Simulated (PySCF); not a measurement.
# One shape, several levels: triplet CS

Wanted: a comparison of 6 runs (UHF/3-21G, U-revPBE/cc-pVTZ, U-wB97M-V/cc-pVTZ, UBLYP/cc-pVTZ, UM06-L/cc-pVTZ, USCS-MP2/cc-pVTZ) of triplet CS. The job is set up through a Python script.

Program for the calculation: PySCF 2.14.0.

5 further runs of the same task are left out: 5 set aside as unsound or not needed.

**1. The system as given**

The species is CS (2 atoms), meant as a triplet with charge 0. As SMILES of the parent species, `[C-]#[S+]`. The bond length is the one measured for the parent species. That shape belongs to the parent species and isn't relaxed for this state.

Bond lengths: C1–S2 1.535 Å.

**2. The energy at UHF/3-21G (run 1)**

The input, calc.py:

```python
from pyscf import gto

mol = gto.M(
    atom='''
C      0.000000     0.000000     0.000000
S      0.000000     0.000000     1.534941
''',
    max_memory=1860,
    verbose=3,
    spin=2,
    basis='3-21g',
)

myscf = mol.UHF()
myscf.conv_tol = 1e-10
myscf.kernel()
if not myscf.converged:
    myscf = myscf.newton().run(myscf.mo_coeff, myscf.mo_occ)

e_final = myscf.e_tot
print('E(%s) = %.9f' % ('HF', e_final))
```

The run is started by

```
$ OMP_NUM_THREADS=1 python calc.py
```

What it wrote:

```text
WARN: HOMO 0.00634256578907864 >= LUMO -0.274272686254941

converged SCF energy = -433.048034078486  <S^2> = 2.3827316  2S+1 = 3.2451389
E(HF) = -433.048034078
```

Wall time 0.83 s (1 thread of Arm Neoverse V1, shared host); peak memory 0.12 GiB.

**3. A single-point energy at U-revPBE/cc-pVTZ (run 2)**

The input, run.py:

```python
from pyscf import gto, dft

molecule = gto.Mole()
molecule.atom = [
    ('C', (0.000000, 0.000000, 0.000000)),
    ('S', (0.000000, 0.000000, 1.534941)),
]
molecule.verbose = 4
molecule.charge = 0
molecule.spin = 2
molecule.basis = 'cc-pvtz'
molecule.max_memory = 1860
molecule.build()

mf = dft.UKS(molecule, xc='revpbe')
mf.conv_tol = 1e-10
mf.grids.level = 5
mf.kernel()
if not mf.converged:
    mf = mf.newton().run(mf.mo_coeff, mf.mo_occ)

e_final = mf.e_tot
print('E = %.10f Eh' % e_final)
```

The run is started by

```
$ OMP_NUM_THREADS=1 python run.py
```

What it wrote:

```text
PySCF version 2.14.0

[... 55 lines left out ...]
[... the frontier-level lines of each cycle are left out ...]
[... 17 lines left out ...]
[... 17 lines left out ...]
[... 17 lines left out ...]
[... 1 line left out ...]
cycle= 10 E= -436.043513807245  delta_E= -3.67e-09  |g|= 5.64e-06  |ddm|= 6.4e-05


cycle= 11 E= -436.043513807277  delta_E= -3.16e-11  |g|= 7.88e-07  |ddm|= 8.08e-06


Extra cycle  E= -436.043513807277  delta_E= -3.98e-13  |g|= 9.65e-07  |ddm|= 1.21e-06
converged SCF energy = -436.043513807277  <S^2> = 2.0202468  2S+1 = 3.0134676
E = -436.0435138073 Eh
```

Run time: 6.9 s. Hardware: 1 thread of Arm Neoverse V1, shared host; peak memory 0.31 GiB.

**4. The energy at U-wB97M-V/cc-pVTZ (run 3)**

The input, input.py:

```python
from pyscf import gto, dft

system = gto.Mole()
system.atom = '''
C        0.000000       0.000000       0.000000
S        0.000000       0.000000       1.534941
'''
system.spin = 2
system.max_memory = 1860
system.basis = 'cc-pvtz'
system.charge = 0
system.verbose = 3
system.build()

ks = dft.UKS(system)
ks.xc = 'wb97m-v'
ks.conv_tol = 1e-10
ks.grids.level = 5
ks.nlcgrids.level = 1
ks.kernel()
if not ks.converged:
    ks = ks.newton().run(ks.mo_coeff, ks.mo_occ)

e_tot = ks.e_tot
print(f'total energy: {e_tot:.8f} hartree')
```

The run is started by

```
$ OMP_NUM_THREADS=1 python input.py
```

What it wrote:

```text
WARN: HOMO -0.0645768087938277 >= LUMO -0.294628571693495

converged SCF energy = -436.082597082385  <S^2> = 2.0289082  2S+1 = 3.0192107
total energy: -436.08259708 hartree
```

Run time: 30 s. Hardware: 1 thread of Arm Neoverse V1, shared host; peak memory 0.34 GiB.

Runs 4 to 5 aren't shown in full; the table further down has their settings and results.

**5. A single-point energy at USCS-MP2/cc-pVTZ (run 6)**

The input, input.py:

```python
from pyscf import gto, mp

mol = gto.M(
    atom=[
    ('C', (0.000000, 0.000000, 0.000000)),
    ('S', (0.000000, 0.000000, 1.534941)),
],
    basis='cc-pvtz',
    max_memory=1860,
    spin=2,
    verbose=3,
)

mf = mol.UHF()
mf.conv_tol = 1e-10
mf.kernel()
if not mf.converged:
    mf = mf.newton().run(mf.mo_coeff, mf.mo_occ)

pt = mp.MP2(mf, frozen=6).run()
e_final = mf.e_tot + 1.2 * pt.e_corr_os + pt.e_corr_ss / 3
print(f'total energy: {e_final:.8f} hartree')
```

The run is started by

```
$ OMP_NUM_THREADS=1 python input.py
```

What it wrote:

```text
WARN: HOMO -0.0120201347194447 >= LUMO -0.277695320848443

converged SCF energy = -435.269827368624  <S^2> = 2.3760829  2S+1 = 3.2410386
E(UMP2) = -435.508185101264  E_corr = -0.238357732639512
E(SCS-UMP2) = -435.498029574408  E_corr = -0.22820220578338
total energy: -435.49802957 hartree
```

It took 1.6 s on 1 thread of Arm Neoverse V1, shared host; peak memory 0.13 GiB.

**6. The series**

```
run              level  integration grid  nlc grid  energy (Eh)  dipole moment (D) of the reference  HOMO energy (eV)   ⟨S²⟩  wall time
  1          UHF/3-21G                 –         –  -433.048034                                0.78             -8.54  2.383     0.83 s
  2   U-revPBE/cc-pVTZ                 5         –  -436.043514                                0.07             -3.94  2.020      6.9 s
  3  U-wB97M-V/cc-pVTZ                 5         1  -436.082597                                0.02             -7.33  2.029       30 s
  4      UBLYP/cc-pVTZ                 5         –  -436.114062                                0.18             -3.80  2.013      6.9 s
  5     UM06-L/cc-pVTZ                 5         –  -436.113687                                0.11             -4.01  2.033       22 s
  6   USCS-MP2/cc-pVTZ                 –         –  -435.498030                                0.53             -8.57  2.376      1.6 s
```

**7. Summary of results**

```
                                                         quantity          value
                                              run 6: total energy  -435.49803 Eh
                      run 6: dipole moment (Hartree–Fock density)         0.53 D
run 6: HOMO energy (Hartree–Fock orbitals) (highest over α and β)       -8.57 eV
 run 6: LUMO energy (Hartree–Fock orbitals) (lowest over α and β)        0.50 eV
               run 6: correlation energy (6 core orbitals frozen)     -228.2 mEh
                         run 6: ⟨S²⟩ of the reference determinant          2.376
```

Over runs 1, 2, 3, 4, 5 the dipole moment (its size) runs from 0.02 D (U-wB97M-V/cc-pVTZ) to 0.78 D (UHF/3-21G). The two ends differ in method and basis. Totals of different functionals can't be ranked against each other. Spin contamination of the reference: run 1 ⟨S²⟩ = 2.38, run 6 ⟨S²⟩ = 2.38. All runs together took 68 s, the longest 30 s.

Huber and Herzberg's tables give the ground state of this molecule as 1Σ+; the runs here treat another spin state.
